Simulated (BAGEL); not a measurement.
# [AlH3]− (SMILES [AlH3-]): UHF/aug-cc-pVTZ (density fitting with qzvpp-jkfit)

Aim: the vertical ionisation energy of [AlH3]− at UHF/aug-cc-pVTZ (density fitting with qzvpp-jkfit), from 2 runs. 

Program for the calculation: BAGEL 1.2.2.

3 further runs of the same task are left out: 3 that didn't finish. Runs told in other sessions of the task aren't counted.

## (1) Starting point

The species is [AlH3]− (4 atoms), meant as a doublet with charge -1. SMILES: `[AlH3-]`. Geometry: a GFN2-xTB relaxation, a rough one for these elements and not checked as a minimum.

Bond lengths: Al1–H2 1.684 Å, Al1–H3 1.685 Å, Al1–H4 1.685 Å. Angles: H2–Al1–H3 101.1°, H2–Al1–H4 101.1°, H3–Al1–H4 101.1°.

## (2) The energy at UHF/aug-cc-pVTZ (density fitting with qzvpp-jkfit)

The input, input.json:

```json
{ "bagel": [

{
  "title": "molecule",
  "basis": "aug-cc-pvtz.json",
  "df_basis": "qzvpp-jkfit",
  "angstrom": true,
  "geometry": [
    { "atom": "Al", "xyz": [   -0.161060,    0.455350,   -0.307260 ] },
    { "atom": "H", "xyz": [    0.471920,    0.754070,    1.224440 ] },
    { "atom": "H", "xyz": [   -1.350110,   -0.683860,    0.050500 ] },
    { "atom": "H", "xyz": [    1.039250,   -0.525560,   -0.967690 ] }
  ]
},
{ "title": "uhf", "charge": -1, "nopen": 1 },
{ "title": "print", "file": "orbitals.molden", "orbitals": true }

]}
```

The basis set aug-cc-pVTZ is read from a file made from the Basis Set Exchange's data (not shown).

On the command line:

```sh
BAGEL_NUM_THREADS=1 BAGEL input.json > input.out
```

What it wrote:

```text
* using 1 threads per process

  ===============================================================
  ===============================================================

  *** Geometry ***

  { "atom" : "Al", "xyz" : [     -0.304359,      0.860487,     -0.580637 ] },
  { "atom" : "H", "xyz" : [      0.891800,      1.424986,      2.313856 ] },
  { "atom" : "H", "xyz" : [     -2.551338,     -1.292308,      0.095431 ] },
  { "atom" : "H", "xyz" : [      1.963898,     -0.993164,     -1.828669 ] },

  Number of auxiliary basis functions:      182

  Since a DF basis is specified, we compute 2- and 3-index integrals:
    o Being stored without compression. Storage requirement is 0.021 GB

  Number of basis functions:      119
  Number of electrons      :       16

    * METHOD: MOLECULE                             0.05

  *** Open-shell HF ***

  === Nuclear Repulsion ===
    12.8604091249

      * DIIS with orbital gradients will be used.

  === UHF iteration (aug-cc-pvtz.json) ===
      0       -243.51759966          0.02866898           0.02
      1       -243.62323623          0.00543636           0.02
      2       -243.63062924          0.00220834           0.02
      3       -243.63268516          0.00066463           0.02
      4       -243.63293318          0.00018028           0.02
      5       -243.63296982          0.00004275           0.02
      6       -243.63297528          0.00002002           0.02
      7       -243.63297753          0.00000810           0.02
      8       -243.63297783          0.00000337           0.02
      9       -243.63297789          0.00000091           0.03
     10       -243.63297789          0.00000047           0.02
     11       -243.63297790          0.00000014           0.02
     12       -243.63297790          0.00000006           0.02
     13       -243.63297790          0.00000003           0.02
     14       -243.63297790          0.00000001           0.02
    * SCF iteration converged.

    * S^2 (UHF) is 0.7530

    * Permanent dipole moment:
           (    0.068645,    -0.196104,     0.131060) a.u.

    * METHOD: UHF                                  0.39

    * METHOD: PRINT                                0.01

  ===============================================================
```

It took 0.8 s on 1 thread of Intel Xeon 6975P-C (Granite Rapids), shared host; peak memory 0.081 GiB.

## (3) Singlet neutral AlH3, same level

The input, calc.json:

```json
{ "bagel": [

{
  "title": "molecule",
  "basis": "aug-cc-pvtz.json",
  "df_basis": "qzvpp-jkfit",
  "angstrom": "true",
  "geometry": [
    { "atom": "Al", "xyz": [      -0.161060,       0.455350,      -0.307260 ] },
    { "atom": "H", "xyz": [       0.471920,       0.754070,       1.224440 ] },
    { "atom": "H", "xyz": [      -1.350110,      -0.683860,       0.050500 ] },
    { "atom": "H", "xyz": [       1.039250,      -0.525560,      -0.967690 ] }
  ]
},

{ "title": "hf" },

{ "title": "print", "file": "orbitals.molden", "orbitals": "true" }

]}
```

The basis set aug-cc-pVTZ is read from a file made from the Basis Set Exchange's data (not shown).

On the command line:

```sh
BAGEL_NUM_THREADS=1 BAGEL calc.json > calc.out
```

What it wrote:

```text
* using 1 threads per process

  ===============================================================
  ===============================================================

  *** Geometry ***

  { "atom" : "Al", "xyz" : [     -0.304359,      0.860487,     -0.580637 ] },
  { "atom" : "H", "xyz" : [      0.891800,      1.424986,      2.313856 ] },
  { "atom" : "H", "xyz" : [     -2.551338,     -1.292308,      0.095431 ] },
  { "atom" : "H", "xyz" : [      1.963898,     -0.993164,     -1.828669 ] },

  Number of auxiliary basis functions:      182

  Since a DF basis is specified, we compute 2- and 3-index integrals:
    o Being stored without compression. Storage requirement is 0.021 GB

  Number of basis functions:      119
  Number of electrons      :       16

    * METHOD: MOLECULE                             0.05

  *** RHF ***

  === Nuclear Repulsion ===
    12.8604091249

      * DIIS with orbital gradients will be used.

  === RHF iteration (aug-cc-pvtz.json) ===
      0       -243.52712378          0.01131890           0.01
      1       -243.57667995          0.00206657           0.01
      2       -243.57885713          0.00051355           0.01
      3       -243.57900650          0.00007965           0.01
      4       -243.57900997          0.00001863           0.01
      5       -243.57901017          0.00000259           0.01
      6       -243.57901017          0.00000055           0.01
      7       -243.57901017          0.00000010           0.01
      8       -243.57901017          0.00000002           0.01
      9       -243.57901017          0.00000000           0.01
    * SCF iteration converged.

    * Permanent dipole moment:
           (    0.408880,    -1.156494,     0.780054) a.u.

    * METHOD: HF                                   0.15

    * METHOD: PRINT                                0.02

  ===============================================================
```

It took 0.54 s on 1 thread of Intel Xeon 6975P-C (Granite Rapids), shared host; peak memory 0.14 GiB.

## (4) Summary of results

At UHF/aug-cc-pVTZ (density fitting with qzvpp-jkfit):

| quantity | value |
| --- | --- |
| doublet [AlH3]−: total energy | -243.63298 Eh |
| doublet [AlH3]−: ⟨S²⟩ | 0.753 |
| singlet neutral AlH3: total energy | -243.57901 Eh |
| singlet neutral AlH3: dipole moment | 3.69 D |
| singlet neutral AlH3: HOMO energy | -10.75 eV |
| singlet neutral AlH3: LUMO energy | -0.95 eV |
| singlet neutral AlH3: HOMO–LUMO gap | 9.80 eV |
| vertical detachment energy (to the singlet neutral) | 1.469 eV |

What this shows: Removing an electron at fixed nuclei costs 1.47 eV (142 kJ/mol).
